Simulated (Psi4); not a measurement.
# HF (hydrogen fluoride): B3LYP/cc-pVTZ (sweep point 6)

What is the vertical ionisation energy of HF (hydrogen fluoride) at B3LYP/cc-pVTZ (sweep point 6)? Input form: a Python script.

The calculation is run with Psi4 1.11.

## (1) The molecule

HF has 2 atoms, charge 0, and is taken as a singlet. SMILES: `F`. The coordinates come from a PBE0-D4/def2-TZVP relaxation.

Bond lengths: F1–H2 0.920 Å.

## (2) A single-point energy at B3LYP/cc-pVTZ (sweep point 6)

Contents of job.py:

```python
import psi4

psi4.set_memory(1600000000)
psi4.set_num_threads(1)
psi4.set_output_file('output.dat', False)

m = psi4.geometry("""
F     -0.390000     0.144600    -0.196400
H      0.390000    -0.144600     0.196400
units angstrom
symmetry c1
""")

options = {'basis': 'cc-pVTZ', 'puream': True, 'scf_type': 'pk', 'dft_radial_points': 99, 'dft_spherical_points': 590}
psi4.set_options(options)

e_tot, wfn = psi4.energy('b3lyp', return_wfn=True)
print(f'b3lyp energy: {e_tot:.10f} Eh')
```

Command:

```
python job.py
```

output.dat:

```text
[...]
  Running in c1 symmetry.
[...]
  Nuclear repulsion =    5.176952311050555
[...]
  Multiplicity = 1
[...]
  Nalpha       = 5
  Nbeta        = 5
[...]
    Number of basis functions: 44
[...]
   @RKS iter   1:  -100.42580384001768   -1.96350e-01   1.01557e-02 ADIIS/DIIS
[...]
   @RKS iter   6:  -100.48356519766388   -1.66737e-09   3.58759e-07 DIIS
[...]
    Orbital Energies [Eh]
    ---------------------
    Doubly Occupied:
       1A    -24.665088     2A     -1.194677     3A     -0.544141
       4A     -0.407713     5A     -0.407713
[...]
  @RKS Final Energy:  -100.48356519766388
   => Energetics <=
    Nuclear Repulsion Energy =              5.1769523110505551
    One-Electron Energy =                -150.6002820507850970
    Two-Electron Energy =                  53.7011884573569205
    DFT Exchange-Correlation Energy =      -8.7614239152862439
    Empirical Dispersion Energy =           0.0000000000000000
    VV10 Nonlocal Energy =                  0.0000000000000000
    Total Energy =                       -100.4835651976638786
[...]
 Multipole Moments:
 ------------------------------------------------------------------------------------
     Multipole            Electronic (a.u.)      Nuclear  (a.u.)        Total (a.u.)
 ------------------------------------------------------------------------------------
 L = 1.  Multiply by 2.5417464519 to convert [e a0] to [Debye]
 Dipole X            :         -0.0000000           -0.0000000           -0.0000000
 Dipole Y            :         -0.0000000            0.0000000           -0.0000000
 Dipole Z            :         -0.1437019            0.8627082            0.7190063
 Magnitude           :                                                    0.7190063
[...]
```

On the terminal:

```text
b3lyp energy: -100.4835651977 Eh
```

Run time: 2 s. Hardware: 1 thread of INTEL XEON PLATINUM 8581C at 2.30GHz (Emerald Rapids), shared host; peak memory 0.37 GiB.

## (3) The doublet cation, same level

Contents of fh.py:

```python
import psi4

psi4.set_memory('1600 MB')
psi4.set_num_threads(1)
psi4.set_output_file('fh.out', False)

mol = psi4.geometry("""
1 2
F     -0.390000     0.144600    -0.196400
H      0.390000    -0.144600     0.196400
symmetry c1
""")

psi4.set_options(dict(reference='uks', puream=True, scf_type='pk', dft_radial_points=99, dft_spherical_points=590, maxiter=150))

e = psi4.energy('b3lyp/cc-pVTZ')
print(f'b3lyp/cc-pVTZ energy: {e:.10f} Eh')
```

Command:

```
python fh.py
```

fh.out:

```text
[...]
  Running in c1 symmetry.
[...]
  Nuclear repulsion =    5.176952311050555
[...]
  Multiplicity = 2
[...]
  Nalpha       = 5
  Nbeta        = 4
[...]
    Number of basis functions: 44
[...]
   @UKS iter   1:   -99.86880435377756    3.60649e-01   5.49257e-03 ADIIS/DIIS
[...]
   @UKS iter   7:   -99.88970962196979   -2.18136e-08   3.68291e-07 DIIS
[...]
   @S^2 Observed:                7.516920055E-01
[...]
    Orbital Energies [Eh]
    ---------------------
    Alpha Occupied:
       1A    -25.358389     2A     -1.826319     3A     -1.121415
       4A     -1.092205     5A     -0.999088
    Alpha Virtual:
       6A     -0.331902     7A      0.003784     8A      0.195400
       9A      0.224818    10A      0.244342    11A      0.368230
      12A      0.388849    13A      0.716678    14A      0.894528
      15A      1.364026    16A      1.364185    17A      1.581670
      18A      1.673047    19A      1.716888    20A      2.355234
      21A      2.797596    22A      2.797917    23A      3.070306
      24A      3.085430    25A      3.421854    26A      3.430367
[...]
  @UKS Final Energy:   -99.88970962196979
   => Energetics <=
    Nuclear Repulsion Energy =              5.1769523110505551
    One-Electron Energy =                -144.5857218154589532
    Two-Electron Energy =                  47.9264389907373811
    DFT Exchange-Correlation Energy =      -8.4073791082987555
    Empirical Dispersion Energy =           0.0000000000000000
    VV10 Nonlocal Energy =                  0.0000000000000000
    Total Energy =                        -99.8897096219697858
[...]
 Multipole Moments:
 ------------------------------------------------------------------------------------
     Multipole            Electronic (a.u.)      Nuclear  (a.u.)        Total (a.u.)
 ------------------------------------------------------------------------------------
 L = 1.  Multiply by 2.5417464519 to convert [e a0] to [Debye]
 Dipole X            :         -0.0000000           -0.0000000           -0.0000000
 Dipole Y            :         -0.0000000            0.0000000           -0.0000000
 Dipole Z            :          0.0412959            0.8627082            0.9040041
 Magnitude           :                                                    0.9040041
[...]
```

On the terminal:

```text
b3lyp/cc-pVTZ energy: -99.8897096220 Eh
```

Run time: 2.6 s. Hardware: 1 thread of INTEL XEON PLATINUM 8581C at 2.30GHz (Emerald Rapids), shared host; peak memory 0.37 GiB.

## (4) Summary of results

Level: B3LYP/cc-pVTZ (sweep point 6).

| quantity | value |
| --- | --- |
| singlet HF: total energy | -100.48357 Eh |
| singlet HF: dipole moment | 1.83 D |
| singlet HF: HOMO energy | -11.09 eV |
| singlet HF: LUMO energy | 0.59 eV |
| singlet HF: HOMO–LUMO gap | 11.69 eV |
| doublet cation: total energy | -99.88971 Eh |
| doublet cation: HOMO energy (highest over α and β) | -26.29 eV |
| doublet cation: LUMO energy (lowest over α and β) | -21.22 eV |
| doublet cation: ⟨S²⟩ | 0.752 |
| vertical ionisation energy (to the doublet cation) | 16.160 eV |

**Reading.** The vertical ionisation energy comes to 16.16 eV (373 kcal/mol). The negative HOMO energy of the first species, 11.09 eV, lies 5.07 eV below that difference.
